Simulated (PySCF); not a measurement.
# P2H4 (SMILES PP) at 6 levels

We compute a comparison of 6 runs (B2PLYP/STO-6G, UPBE0/STO-6G, r2SCAN/STO-6G, NEVPT2(2,2)/STO-6G, QCISD(T)/STO-6G, UCCSD(T)/STO-6G) of P2H4. The job is set up through a Python script.

The results are computed with PySCF 2.14.0.

2 further runs of the same task are left out: 2 set aside as unsound or not needed.

## (1) The molecule

P2H4 has 6 atoms, charge 0, and is taken as a singlet. As SMILES, `PP`. The P1–H3 distance was set to 1.706 Å, away from the relaxed value.

Bond lengths: P1–P2 2.227 Å, P1–H4 1.422 Å, P2–H5 1.422 Å, P2–H6 1.422 Å. Angles: P1–P2–H5 93.6°, P1–P2–H6 93.6°, P2–P1–H4 93.6°, H5–P2–H6 92.0°. A long bond or contact: P1–H3 1.706 Å.

## (2) A single-point energy at B2PLYP/STO-6G (run 1)

job.py

```python
from pyscf import gto, dft, mp

system = gto.Mole()
system.atom = [
    ('P', (0.537516, -0.954242, -0.287755)),
    ('P', (-0.192784, 1.143658, -0.127355)),
    ('H', (-0.497000, -1.521600, 0.945000)),
    ('H', (-0.399684, -1.298342, -1.300355)),
    ('H', (0.675216, 1.619158, -1.148355)),
    ('H', (0.738816, 1.484158, 0.891545)),
]
system.charge = 0
system.verbose = 4
system.basis = 'sto-6g'
system.max_memory = 1860
system.build()

myscf = dft.RKS(system)
myscf.xc = '0.53*HF + 0.47*B88, 0.73*LYP'
myscf.grids.level = 5
myscf.conv_tol = 1e-10
myscf.kernel()
if not myscf.converged:
    myscf = myscf.newton().run(myscf.mo_coeff, myscf.mo_occ)

pt = mp.MP2(myscf, frozen=10).run()
energy = myscf.e_tot + 0.27 * pt.e_corr
print('PT2 part  %.8f' % (0.27 * pt.e_corr))
print('E(%s) = %.9f' % ('B2PLYP', energy))
```

Launch:

```sh
OMP_NUM_THREADS=1 python job.py
```

Log:

```text
PySCF version 2.14.0

[... 72 lines left out ...]
converged SCF energy = -682.260064610145
[... 1 line left out ...]
******** <class 'pyscf.mp.mp2.RMP2'> ********
nocc = 7, nmo = 12
frozen orbitals 10
E(RMP2) = -682.373175903627  E_corr = -0.11311129348229
E(SCS-RMP2) = -682.391439791147  E_corr = -0.131375181001456
E_corr(same-spin) = -0.0050288898199523
E_corr(oppo-spin) = -0.108082403662337
PT2 part  -0.03054005
E(B2PLYP) = -682.290604659
```

It took 4.2 s on 1 thread of Intel Xeon Platinum 8375C at 2.90GHz (Ice Lake), shared host; peak memory 0.21 GiB.

## (3) The energy at UPBE0/STO-6G (run 2)

input.py

```python
from pyscf import gto, dft

system = gto.M(
    atom=[
    ('P', (0.537516, -0.954242, -0.287755)),
    ('P', (-0.192784, 1.143658, -0.127355)),
    ('H', (-0.497000, -1.521600, 0.945000)),
    ('H', (-0.399684, -1.298342, -1.300355)),
    ('H', (0.675216, 1.619158, -1.148355)),
    ('H', (0.738816, 1.484158, 0.891545)),
],
    basis='sto-6g',
    charge=0,
    max_memory=1860,
    verbose=4,
)

mf = dft.UKS(system, xc='pbe0')
mf.conv_tol = 1e-10
mf.grids.level = 5
mf.kernel()
if not mf.converged:
    mf = mf.newton().run(mf.mo_coeff, mf.mo_occ)
for _ in range(3):
    mo, _, stable, _ = mf.stability(return_status=True)
    if stable:
        break
    mf.kernel(mf.make_rdm1(mo, mf.mo_occ))

energy = mf.e_tot
print(f'total energy: {energy:.8f} hartree')
```

Launch:

```sh
OMP_NUM_THREADS=1 python input.py
```

Log:

```text
PySCF version 2.14.0

[... 91 lines left out ...]
converged SCF energy = -682.365543881179  <S^2> = 7.7093887e-12  2S+1 = 1
[... 2 lines left out ...]
total energy: -682.36554388 hartree
```

Run time: 26 s. Hardware: 1 thread of Intel Xeon Platinum 8375C at 2.90GHz (Ice Lake), shared host; peak memory 0.39 GiB.

Runs 3 to 5 aren't shown in full; the table further down has their settings and results.

## (4) The energy at UCCSD(T)/STO-6G (run 6)

job.py

```python
from pyscf import gto, scf, cc

mol = gto.M(
    atom=[
    ('P', (0.537516, -0.954242, -0.287755)),
    ('P', (-0.192784, 1.143658, -0.127355)),
    ('H', (-0.497000, -1.521600, 0.945000)),
    ('H', (-0.399684, -1.298342, -1.300355)),
    ('H', (0.675216, 1.619158, -1.148355)),
    ('H', (0.738816, 1.484158, 0.891545)),
],
    verbose=3,
    basis='sto-6g',
    max_memory=1860,
)

mf = scf.UHF(mol)
mf.conv_tol = 1e-10
mf.kernel()
if not mf.converged:
    mf = mf.newton().run(mf.mo_coeff, mf.mo_occ)
for _ in range(3):
    mo, _, stable, _ = mf.stability(return_status=True)
    if stable:
        break
    mf.kernel(mf.make_rdm1(mo, mf.mo_occ))

mycc = cc.CCSD(mf, frozen=10)
mycc.kernel()
e_t = mycc.ccsd_t()
etot = mycc.e_tot + e_t
print(f'total energy: {etot:.8f} hartree')
```

Launch:

```sh
OMP_NUM_THREADS=1 python job.py
```

Log:

```text
converged SCF energy = -681.351791150648  <S^2> = 3.9353409e-11  2S+1 = 1
<class 'pyscf.scf.uhf.UHF'> wavefunction is stable in the internal stability analysis
E(UCCSD) = -681.4778942138022  E_corr = -0.1261030631541404
UCCSD(T) correction = -0.000571245217426568
total energy: -681.47846546 hartree
```

Run time: 1.8 s. Hardware: 1 thread of Intel Xeon Platinum 8375C at 2.90GHz (Ice Lake), shared host; peak memory 0.12 GiB.

## (5) The series

| run | level | frozen core orbitals | follow instability | energy (Eh) | dipole moment (D) of the reference | HOMO energy (eV) | LUMO energy (eV) | wall time |
| --- | --- | --- | --- | --- | --- | --- | --- | --- |
| 1 | B2PLYP/STO-6G | 10 | – | -682.290605 | 0.36 | -4.82 | 6.35 | 4.2 s |
| 2 | UPBE0/STO-6G | – | yes | -682.365544 | 0.34 | -3.75 | 4.72 | 26 s |
| 3 | r2SCAN/STO-6G | – | – | -682.596232 | 0.37 | -2.81 | 3.72 | 5.4 s |
| 4 | NEVPT2(2,2)/STO-6G | – | – | -681.452695 | 0.36 | -6.57 | 9.26 | 1.2 s |
| 5 | QCISD(T)/STO-6G | 10 | – | -681.478489 | 0.36 | -6.57 | 9.26 | 0.99 s |
| 6 | UCCSD(T)/STO-6G | 10 | yes | -681.478465 | 0.36 | -6.57 | 9.26 | 1.8 s |

## (6) What came out

```
                                           quantity          value
                                run 6: total energy  -681.47847 Eh
        run 6: dipole moment (Hartree–Fock density)         0.36 D
         run 6: HOMO energy (Hartree–Fock orbitals)       -6.57 eV
         run 6: LUMO energy (Hartree–Fock orbitals)        9.26 eV
       run 6: HOMO–LUMO gap (Hartree–Fock orbitals)       15.83 eV
run 6: correlation energy (10 core orbitals frozen)     -126.7 mEh
                              run 6: (T) correction      -0.57 mEh
                               run 6: T1 diagnostic          0.008
```

In words: Over runs 1, 2, 3 the dipole moment (its size) runs from 0.34 D (UPBE0/STO-6G) to 0.37 D (r2SCAN/STO-6G). Over runs 1, 2, 3 the HOMO–LUMO gap runs from 6.53 eV (r2SCAN/STO-6G) to 11.17 eV (B2PLYP/STO-6G). A double hybrid's value is that of its SCF part. Totals of different functionals can't be ranked against each other. In runs 1, 2, 3, 4, 5, 6 the basis is minimal, so the values are rough. All runs together took 40 s, the longest 26 s.
